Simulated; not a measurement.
We consider 1T (CdI2-type) PbI2, described by r²SCAN (plane waves, PAW).

Numerical settings: plane-wave cutoff 600 eV, 12×12×6 k mesh (along the axes of the cell as run), scalar-relativistic PAW data made under PBE.

Cell (relaxed at this level):

```cif
data_I2Pb
_chemical_formula_sum 'Pb1 I2'
_space_group_name_H-M_alt 'P 1'
_space_group_IT_number 1
_cell_length_a 4.62675
_cell_length_b 4.62675
_cell_length_c 7.31704
_cell_angle_alpha 90.000
_cell_angle_beta 90.000
_cell_angle_gamma 120.000
loop_
_space_group_symop_operation_xyz
  'x, y, z'
loop_
_atom_site_label
_atom_site_type_symbol
_atom_site_fract_x
_atom_site_fract_y
_atom_site_fract_z
_atom_site_occupancy
Pb1 Pb 0.00000 0.00000 0.00000 1
I1 I 0.33333 0.66667 0.25451 1
I2 I 0.66667 0.33333 0.74549 1
```

Question: Estimate the elastic constant C11, elastic constant C12, elastic constant C44, polycrystal shear modulus (Hill average), elastic constant C13, elastic constant C33 and elastic constant C66 that the calculation returns.

Answer: 
elastic constant C11: 23.7 GPa
elastic constant C12: 6.89 GPa
elastic constant C44: 2.84 GPa
polycrystal shear modulus (Hill average): 4.76 GPa
elastic constant C13: 4.03 GPa
elastic constant C33: 8.95 GPa
elastic constant C66: 8.39 GPa

Note: the cell comes from a level without a dispersion term, which matters for the spacing of layers, chains or molecules; the cell has widely spaced layers and the level no dispersion term, so their spacing and the moduli can rest on weak binding.

Elastic constants are with the ions relaxed.

Spin–orbit coupling is not included; it can shift volumes and moduli of such heavy elements.

The computed numbers hold no vibrational or temperature effects.

It cost around 80 core-minutes (rough) of CPU time.
